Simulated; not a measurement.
Reaction (substitution at a C–O bond): `NC(O)=S` + CH₃NH₂ → `CNC(N)=S` + H₂O

Calculated with an electronic-structure code (gas phase, PBE0-D4/def2-TZVP geometries, no zero-point term in ΔE). CCSD(T)/CBS adds triple-zeta CCSD(T) − MP2 to the extrapolated MP2 energy (def2 sets, frozen cores). This one scheme is used for every species. Functionals use def2-TZVPP. B3LYP here is the variant with VWN-RPA as its local correlation; programs differ in this. Each species was taken in one conformer, which may not be the lowest.

`NC(O)=S`:

Cartesian coordinates in Å:
```
N 0.283 -0.852 0.532
C -0.032 0.137 -0.307
O -0.472 1.211 0.358
S 0.092 0.080 -1.949
H 0.626 -1.715 0.156
H 0.177 -0.735 1.525
H -0.676 1.874 -0.315
```

CH₃NH₂:

Z-matrix (Å, degrees):
```
C
N 1 1.453
H 1 1.092 2 109.4
H 1 1.100 2 115.4 3 -121.6
H 1 1.092 2 109.4 3 116.8
H 2 1.012 1 110.6 3 62.6
H 2 1.012 1 110.6 3 -179.3
```

`CNC(N)=S`:

```xyz
11

C     0.725    0.963    0.727
N     0.634   -0.431    0.386
C    -0.274   -0.979   -0.443
N    -1.189   -0.132   -0.964
S    -0.252   -2.599   -0.824
H     1.596    1.112    1.363
H     0.849    1.590   -0.162
H    -0.153    1.309    1.285
H     1.313   -1.080    0.740
H    -1.923   -0.550   -1.506
H    -1.327    0.797   -0.604
```

H₂O:

Cartesian coordinates in Å:
```
O -0.205 0.309 -0.118
H -0.150 -0.051 0.770
H 0.355 -0.258 -0.652
```

```tsv
level	ΔE (kcal/mol)	difference from CCSD(T)/CBS
PBE-D4	-4.8	1.4
r2SCAN-D4	-4.4	1.8
PBE0-D4	-5.3	0.9
B3LYP-D4	-5.1	1.1
ωB97M-V	-4.4	1.8
PBE	-3.5	2.7
r2SCAN	-4.0	2.2
PBE0	-4.2	2.0
MP2/def2-TZVPP	-6.3	-0.1
SCS-MP2/def2-TZVPP	-5.0	1.2
CCSD(T)/def2-TZVPP	-4.9	1.3
HF/def2-QZVPP	-2.9	3.3
MP2/def2-QZVPP	-7.1	-0.9
SCS-MP2/def2-QZVPP	-5.8	0.4
HF/CBS(def2)	-2.9	3.3
MP2/CBS(def2)	-7.6	-1.4
CCSD(T)/CBS	-6.2	0
```

Largest T1 diagnostic among the species: 0.016.

The D4 term adds −1.9 kcal/mol with B3LYP and −1.1 kcal/mol with PBE0; it sums over pairs of atoms, weighted by their polarisabilities, and B3LYP, whose exchange is more repulsive, gets the larger term. In def2-TZVPP, CCSD(T) changes the Hartree–Fock value by −2.3 kcal/mol (the triples alone add −0.2 kcal/mol) and MP2 changes it by −3.7 kcal/mol.

CCSD(T)/CBS has its own doubt, a few kJ/mol and more with outer-core shells, so smaller differences from it don't rank the levels.

Wall times of runs on species here (3 to 11 atoms): CCSD(T)/def2-QZVPP single point, 1.4 s on 2 threads; PBE0-D4/def2-TZVPP single point (4 runs), 0.2 to 3.1 s each on 2 to 4 threads; r2SCAN-D4/def2-TZVPP single point (4 runs), 0.45 to 5.5 s each on 2 to 4 threads; wB97M-V/def2-TZVPP single point (4 runs), 0.55 to 12 s each on 2 to 4 threads; MP2/def2-QZVPP single point (3 runs), 4.9 to 24 s each on 2 to 4 threads; CCSD(T)/def2-TZVPP single point (4 runs), 0.3 s to 2.8 min each on 2 to 4 threads. The processor was Arm Neoverse V1 (where recorded). Some hosts were shared with other jobs. The program was a development build.
